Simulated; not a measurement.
Input (SVWN5/def2-TZVPD):

Input:
```yaml
crystal:
  periodic: [false, false, false]
  atoms:
    - {symbol: C, position_ang: [0.37929460, 0.55476049, 0.30227314]}
    - {symbol: C, position_ang: [0.02534738, -0.76307343, -0.03003155]}
    - {symbol: O, position_ang: [0.69996098, 1.63440694, -0.15189047]}
    - {symbol: O, position_ang: [-1.12129664, -1.30302412, -0.06769073]}
    - {symbol: H, position_ang: [0.94283335, -1.40118499, 0.12320002]}
basis:
  gaussian:
    orbitals: def2-TZVPD
hamiltonian:
  xc: {name: SVWN5}
total_charge: -1
output: {forces: true}
```

End of the output:

```
WARN dft: RAYON_NUM_THREADS=4 ignored (pool sized by the plan → 4); use --threads N
Functional definition: SVWN5
integrals: 0.05 GiB planned
767 factors; their error is unknown
mean field: 0.52 GiB planned
mean field evaluation 1: about -6135.8115 eV, gradient 3.1e1 eV
mean field evaluation 2: about -6085.2765 eV, gradient 1.4e2 eV
mean field evaluation 4: about -6137.7855 eV, gradient 1.3e1 eV
mean field evaluation 8: about -6138.0862 eV, gradient 2.7e-1 eV
mean field evaluation 16: about -6138.0729 eV, gradient 3.9e-4 eV
mean field -6138.07293965 eV, -225.5700199968 hartree, gradient 1.0e-5 eV, S^2 0.000000; 0 other end points of the search recorded, 0 dependent functions left out
the calculation of the forces begins
reference -6138.07298188 eV, -225.5700215489 hartree; 15, 15 occupied and 148, 148 virtual orbitals, 767 factors
Total energy: -6138.07298188 eV, -225.5700215489 hartree
Atom 0 at     0.379295     0.554760     0.302273 Å, force     0.011488    -0.086393    -0.377639 eV/Å
Atom 1 at     0.025347    -0.763073    -0.030032 Å, force    -0.216997     0.438164     0.209626 eV/Å
Atom 2 at     0.699961     1.634407    -0.151890 Å, force    -0.084281    -0.236961     0.192531 eV/Å
Atom 3 at    -1.121297    -1.303024    -0.067691 Å, force    -0.015215     0.037576    -0.042475 eV/Å
Atom 4 at     0.942833    -1.401185     0.123200 Å, force     0.305005    -0.152386     0.017956 eV/Å
Dipole moment:     0.298024     0.111668    -0.110568 e Å
```
